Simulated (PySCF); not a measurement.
Compound: C5H9N.
SMILES: `C#CCNCC`

Jobs on this species (15 atoms, 46 electrons) with PySCF (density fitting). Hardware of each: an x86-64 server with one thread, on a shared host. Other jobs ran on the host; a repeat could differ by tens of per cent or more.

Task: Rank these jobs by wall time, shortest first.
A. BP86/pcSseg-1; shieldings; 147 basis functions
B. BHandHLYP/pcSseg-1; shieldings; 147 basis functions
C. HF/pcSseg-1; shieldings; 147 basis functions

Result: C (8.6 s), B (20 s), A (36 s).

All jobs:

```json
{"level and settings": "HF/pcSseg-1", "work": "shieldings", "basis functions": "147", "SCF cycles": "12", "wall time": "8.6 s"}
{"level and settings": "BHandHLYP/pcSseg-1", "work": "shieldings", "basis functions": "147", "SCF cycles": "13", "wall time": "20 s"}
{"level and settings": "OPBE/pcSseg-1", "work": "shieldings", "basis functions": "147", "SCF cycles": "14", "wall time": "25 s"}
{"level and settings": "CAM-B3LYP/pcSseg-1", "work": "shieldings", "basis functions": "147", "SCF cycles": "13", "wall time": "27 s"}
{"level and settings": "PBE0-D3(BJ)/def2-SVP, grid level 1", "work": "geometry optimisation from a GFN2-xTB start", "basis functions": "129", "SCF cycles": "26", "wall time": "27 s"}
{"level and settings": "BLYP/pcSseg-1", "work": "shieldings", "basis functions": "147", "SCF cycles": "14", "wall time": "30 s"}
{"level and settings": "PBE/pcSseg-1", "work": "shieldings", "basis functions": "147", "SCF cycles": "15", "wall time": "32 s"}
{"level and settings": "wB97X-D/pcSseg-1", "work": "shieldings", "basis functions": "147", "SCF cycles": "14", "wall time": "32 s"}
{"level and settings": "BP86/pcSseg-1", "work": "shieldings", "basis functions": "147", "SCF cycles": "15", "wall time": "36 s"}
```

Task: What do all jobs in the table cost together?

Result: About 4.0 min; the longest takes about 15 % of that, and about 4.2 times as long as the shortest.
